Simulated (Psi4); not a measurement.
Pair of molecules, SMILES F with SMILES C, pulled apart as rigid monomers along the line of their centres of mass from the B3LYP-D3(BJ)/def2-TZVP minimum (SMILES order as in the coordinates).
Starting geometry (charge 0, multiplicity 1):
```xyz
7

F     -0.30931    -0.02403    -0.31729
H     -0.24904    -0.01130     0.60756
C     -0.04126    -0.03220     2.89107
H     -0.24454     0.98417     2.55128
H      0.03616    -0.02558     3.97673
H     -0.85613    -0.69794     2.60418
H      0.90164    -0.38841     2.47512
```

Computed with SAPT0/jun-cc-pV(D+d)Z (Psi4 1.11).

```csv
H2···C3 (Å),electrostatics (meV),exchange (meV),induction (meV),dispersion (meV),total
2.06,-86.4,239.9,-98.8,-64.3,-9.7
2.29,-51.0,104.9,-50.5,-38.5,-35.1
2.64,…,29.7,-20.3,-18.8,-36.8
3.21,-12.9,3.5,-5.7,-6.5,-21.7
4.13,-5.0,0.1,…,-1.6,-7.8
```

### Question
Complete the blanks.

### Answer

- 4.13, induction (meV): -1.2
- 2.64, electrostatics (meV): -27.4
